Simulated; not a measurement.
Program: an electronic-structure code.

The input (input.yaml):

```yaml
crystal:
  periodic: [false, false, false]
  atoms:
    - { symbol: Si, position_ang: [-0.035166, 0.0, 0.01283] }
    - { symbol: H, position_ang: [0.006663, 0.0, 1.495894] }
    - { symbol: F, position_ang: [1.550952, 0.0, -0.547738] }
    - { symbol: H, position_ang: [-0.699224, 1.223004, -0.501443] }
    - { symbol: H, position_ang: [-0.699224, -1.223004, -0.501443] }
basis:
  gaussian: { orbitals: "6-31G" }
hamiltonian:
  xc: hf
md:
  timestep: 0.5
  n_steps: 25
  ensemble: nvt_nose_hoover
  temperature: 1000.0
  initial_velocities: maxwell_boltzmann
  seed: 173079
  masses: [{ species: Si, mass: 0.0 }]
```

Launched with:

```bash
$ dft run input.yaml --threads 1 --pin off --max-ram 2048MiB --backend cpu --events-out ev --progress --plain --runs-dir out
```

Question: What does the program answer?

Answer: The program refused the input.

```
Error: invalid value for `md.masses[].mass`: must be finite and > 0; got 0 u
```

Timing: the run behind this (5 atoms in its input) lasted 0.02 s of wall time on one thread of Arm Neoverse V1. The host was shared, so the time is rough. The program was a development build.
